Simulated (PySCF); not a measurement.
# UXLYP-D3(BJ)/Roos-DZ (density fitting with aug-cc-pvtz-jkfit) run of CH3O (SMILES C[O])

What is the energy difference between two shapes of CH3O at UXLYP-D3(BJ)/Roos-DZ (density fitting with aug-cc-pvtz-jkfit)? Input form: an ASE script.

The results are computed with PySCF 2.14.0.

11 further runs of the same task are left out: 6 that didn't finish, 5 set aside as unsound or not needed.

### 1 The molecule

CH3O has 5 atoms, charge 0, and is taken as a doublet. SMILES: `C[O]`. Geometry: relaxed at PBE0-D4/def2-TZVP.

Bond lengths: C1–O2 1.355 Å, C1–H3 1.108 Å, C1–H4 1.100 Å, C1–H5 1.100 Å. Angles: O2–C1–H3 105.3°, O2–C1–H4 113.5°, O2–C1–H5 113.5°, H3–C1–H4 106.2°, H3–C1–H5 106.2°, H4–C1–H5 111.5°.

### 2 Energy and forces at UXLYP-D3(BJ)/Roos-DZ (density fitting with aug-cc-pvtz-jkfit)

calc.py reads:

```python
# C[O]
import pyscf.grad
from pyscf import gto, dft
from pyscf.pbc.tools.pyscf_ase import PySCF, ase_atoms_to_pyscf
from ase import Atoms

atoms = Atoms(['C', 'O', 'H', 'H', 'H'], positions=[
    [-0.000300, 0.051900, 0.013800],
    [0.981100, -0.843300, -0.254000],
    [-0.948700, -0.508200, -0.108100],
    [-0.041600, 0.884500, -0.703800],
    [0.009500, 0.415200, 1.052100],
])

mol = gto.Mole()
mol.atom = ase_atoms_to_pyscf(atoms)
mol.basis = 'roos-dz'
mol.max_memory = 1860
mol.verbose = 3
mol.spin = 1
mol.build()

mf = dft.UKS(mol, xc='xlyp')
mf = mf.density_fit(auxbasis='aug-cc-pvtz-jkfit')
mf.max_cycle = 100
mf.disp = 'd3bj'
atoms.calc = PySCF(method=mf)

e_ev = atoms.get_potential_energy()
print('energy %.6f eV' % e_ev)
forces = atoms.get_forces()
print('forces (eV/A)')
print(forces.round(5))
print('dipole (e A)', atoms.get_dipole_moment().round(5))
```

Command:

```
$ OMP_NUM_THREADS=1 python calc.py
```

Standard output:

```text
converged SCF energy = -115.162140145861  <S^2> = 0.75265277  2S+1 = 2.002651
energy -3133.721450 eV
converged SCF energy = -115.162140145976  <S^2> = 0.75265282  2S+1 = 2.0026511
--------------- DFUKS_Scanner gradients ---------------
         x                y                z
0 C     0.0014412126    -0.0072709665    -0.0020255631
1 O    -0.0096808598     0.0092340660     0.0026663080
2 H     0.0056016795     0.0020970006     0.0004002482
3 H     0.0014378772    -0.0030817601     0.0033577914
4 H     0.0012001591    -0.0009512426    -0.0044633243
----------------------------------------------
forces (eV/A)
[[-0.07411  0.37389  0.10416]
 [ 0.49781 -0.47483 -0.13711]
 [-0.28805 -0.10783 -0.02058]
 [-0.07394  0.15847 -0.17266]
 [-0.06171  0.04891  0.22951]]
converged SCF energy = -115.162140145976  <S^2> = 0.75265282  2S+1 = 2.0026511
Dipole moment(X, Y, Z, Debye): -1.70533,  1.24005,  0.38134
dipole (e A) [-0.35504  0.25817  0.07939]
```

It took 14 s on 1 thread of Arm Neoverse V1, shared host; peak memory 0.62 GiB.

### 3 The distorted shape at the same level

input.py reads:

```python
import pyscf.grad
from pyscf import gto, dft
from pyscf.pbc.tools.pyscf_ase import PySCF, ase_atoms_to_pyscf
from ase import Atoms

atoms = Atoms(['C', 'O', 'H', 'H', 'H'], positions=[
    [0.078701, 0.040652, 0.023016],
    [0.996361, -0.894862, -0.205486],
    [-1.066271, -0.563152, -0.114579],
    [-0.071969, 0.852293, -0.668440],
    [0.017595, 0.412769, 1.049423],
])

mol = gto.M(
    atom=ase_atoms_to_pyscf(atoms),
    charge=0,
    spin=1,
    basis='roos-dz',
    max_memory=1860,
    verbose=3,
)

ks = dft.UKS(mol, xc='xlyp')
ks = ks.density_fit(auxbasis='aug-cc-pvtz-jkfit')
ks.max_cycle = 100
ks.disp = 'd3bj'
atoms.calc = PySCF(method=ks)

e_ev = atoms.get_potential_energy()
print('energy %.6f eV' % e_ev)
forces = atoms.get_forces()
print('forces (eV/A)')
print(forces.round(5))
print('dipole (e A)', atoms.get_dipole_moment().round(5))
```

Command:

```
$ OMP_NUM_THREADS=1 python input.py
```

Standard output:

```text
WARN: HOMO -0.292465835773852 >= LUMO -0.292465835773854

converged SCF energy = -115.149912009685  <S^2> = 0.75508478  2S+1 = 2.0050783
energy -3133.388706 eV
converged SCF energy = -115.149912009656  <S^2> = 0.75508472  2S+1 = 2.0050783
--------------- DFUKS_Scanner gradients ---------------
         x                y                z
0 C     0.0511037088     0.0264136828    -0.0088879957
1 O    -0.0041028668     0.0021284362     0.0058635500
2 H    -0.0417471994    -0.0185457695    -0.0062925817
3 H    -0.0052882813    -0.0106563467     0.0191552723
4 H     0.0000572452     0.0006233984    -0.0099294163
----------------------------------------------
forces (eV/A)
[[-2.62786 -1.35825  0.45704]
 [ 0.21098 -0.10945 -0.30152]
 [ 2.14673  0.95366  0.32358]
 [ 0.27193  0.54797 -0.985  ]
 [-0.00294 -0.03206  0.51059]]
converged SCF energy = -115.149912008147  <S^2> = 0.7550847  2S+1 = 2.0050783
Dipole moment(X, Y, Z, Debye): -1.76093,  1.42290,  0.33853
dipole (e A) [-0.36662  0.29624  0.07048]
```

It took 15 s on 1 thread of Arm Neoverse V1, shared host; peak memory 0.62 GiB.

### 4 Results

Level: UXLYP-D3(BJ)/Roos-DZ (density fitting with aug-cc-pvtz-jkfit).

| quantity | value |
| --- | --- |
| first shape: total energy | -115.16214 Eh |
| first shape: dipole moment | 2.14 D |
| first shape: HOMO energy (highest over α and β) | -6.06 eV |
| first shape: LUMO energy (lowest over α and β) | -5.38 eV |
| first shape: dispersion energy | -9.57 kJ/mol |
| first shape: ⟨S²⟩ | 0.753 |
| first shape: largest force on an atom | 0.701 eV/Å |
| distorted shape: total energy | -115.14991 Eh |
| distorted shape: dipole moment | 2.29 D |
| distorted shape: HOMO energy (highest over α and β) | -6.10 eV |
| distorted shape: LUMO energy (lowest over α and β) | -5.35 eV |
| distorted shape: dispersion energy | -9.65 kJ/mol |
| distorted shape: ⟨S²⟩ | 0.755 |
| distorted shape: largest force on an atom | 2.993 eV/Å |
| energy change with the atoms displaced | 0.333 eV |

What this shows: With the atoms displaced the energy rises by 0.33 eV (32.1 kJ/mol). The first shape isn't relaxed at this level, so the change isn't measured from a minimum. The largest force (first shape) is 0.70 eV/Å: the shape isn't a stationary point for this species at this level.
